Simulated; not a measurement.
Input file for the program: R-BLYP/def2-TZVPPD on CH4O (SMILES CO). Files ending in .json are basis or fitting sets from the Basis Set Exchange.

Input:
```yaml
crystal:
  periodic: [false, false, false]
  atoms:
    - {symbol: C, position_ang: [0.30473498, -0.59284309, -0.15162985]}
    - {symbol: O, position_ang: [-0.63316476, 0.23900523, 0.53496838]}
    - {symbol: H, position_ang: [0.06471387, -1.65301963, -0.03585370]}
    - {symbol: H, position_ang: [1.27615295, -0.40581940, 0.30099330]}
    - {symbol: H, position_ang: [0.35465152, -0.34186060, -1.21450076]}
    - {symbol: H, position_ang: [-1.51248885, 0.08859780, 0.17305692]}
basis:
  gaussian:
    orbitals: def2-TZVPPD.json
hamiltonian:
  xc: {name: BLYP}
scf: {lower_state_search: off}
```

Output:

```
WARN dft: RAYON_NUM_THREADS=2 ignored (pool sized by the plan → 2); use --threads N
Functional definition: BLYP
these checks for a lower state are left out or cut short: stability, starts, cluster_reference, orbital_swaps, neighbouring_geometries, increment
integrals: 0.03 GiB planned
594 factors; their error is unknown
mean field: 0.39 GiB planned
mean field evaluation 1: about -3141.4983 eV, gradient 6.3e1 eV
mean field evaluation 2: about -3113.7490 eV, gradient 1.3e2 eV
mean field evaluation 4: about -3149.1963 eV, gradient 1.0e1 eV
mean field evaluation 8: about -3149.3999 eV, gradient 2.5e-2 eV
mean field evaluation 16: about -3149.3784 eV, gradient 1.1e-5 eV
mean field -3149.37835076 eV, -115.7375196651 hartree, gradient 2.1e-6 eV, S^2 0.000000; 0 other end points of the search recorded, 0 dependent functions left out
reference -3149.37864992 eV, -115.7375306590 hartree; 9, 9 occupied and 136, 136 virtual orbitals, 594 factors
Total energy: -3149.37864992 eV, -115.7375306590 hartree
Checks for a lower state left out: stability, starts, cluster_reference, orbital_swaps, neighbouring_geometries, increment
```

The calculation finished and met its thresholds.

Cost: roughly 1.1 core-seconds.
